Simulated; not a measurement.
We consider bcc Li, described by RPBE (plane waves, PAW).

A relaxed, unreconstructed slab of the (100) face has 8 atoms, two equal faces of 12.115 Å² each and an energy of -1642.8717 eV. A bulk cell of 2 atoms with the same orientation and in-plane k mesh has -410.8797 eV. Energies are extrapolated to zero smearing.

Run with plane-wave cutoff 500 eV, 16×16×1 k mesh (along the axes of the cell as run), Fermi–Dirac smearing 0.1 eV, scalar-relativistic PAW data made under PBE.

Worked out: γ = (E_slab − N E_bulk per atom)/2A = [-1642.8717 − 8 × (-410.8797/2)]/(2 × 12.115) = 0.0267 eV/Å². With 16.022 J/m² per eV/Å² this is 0.43 J/m², or 0.32 eV per surface cell and face.

Note: the PAW data were made under another functional than the one run.
